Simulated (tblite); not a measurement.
Compound: C₂F₂N (doublet state).
SMILES: `F[C](C#N)F`

Level: GFN2-xTB in tblite, geometry and Hessian alike; calculated harmonic values, unscaled, isolated species. Against measured fundamentals such values can be off by several per cent, at times by over 20. Open shells enter through the occupations alone, without spin polarisation, and single modes of such species can be off by tens of per cent.

Harmonic wavenumbers (cm⁻¹): 182.4, 243.3, 391.1, 425.3, 566.8, 786.0, 1225.5, 1410.9, 2235.8.

A = 11080, B = 4054, C = 2968 MHz; mass 76.000 u (most abundant isotopes); point group C2v, symmetry number 2; spin multiplicity 2.

Task: What is the zero-point energy?

Result: Half the sum of the wavenumbers: 3734 cm⁻¹ = 44.66 kJ/mol.

Task: Entropy at 273.15 K, 1 bar (ideal gas, RRHO, classical rotation)?

Result: Translation 161.05, rotation 98.97, vibration 25.13, spin (R ln 2) 5.76: S = 290.9 J/(mol K).

Task: And Cp and H(273.15 K) − H(0)?

Result: Cp = 67.02 J/(mol K), of which vibrations give 33.76 (their classical limit is 9 R = 74.8); H(273.15 K) − H(0) = 13.39 kJ/mol without the zero-point energy, 4.31 from vibrations.

Task: Which modes carry the vibrational entropy at 273.15 K?

Result: 182.4 cm⁻¹: 8.96; 243.3 cm⁻¹: 6.80; 391.1 cm⁻¹: 3.64; 425.3 cm⁻¹: 3.15; 566.8 cm⁻¹: 1.75; 786.0 cm⁻¹: 0.69 J/(mol K); the other 3 give 0.14 together.

Task: What must be added to the electronic energy to get the Gibbs energy at 273.15 K and 1 bar?

Result: ZPE + [H(273.15 K) − H(0)] − T·S = 44.66 + 13.39 − 79.46 = -21.41 kJ/mol.

Hindered rotation and anharmonicity are outside this model.

On an Intel Xeon at 2.50 GHz with one thread, shared host with 64 logical CPUs at a one-minute load of 57, this took 0.15 s of wall time. This covers the Hessian and the dipole derivatives.
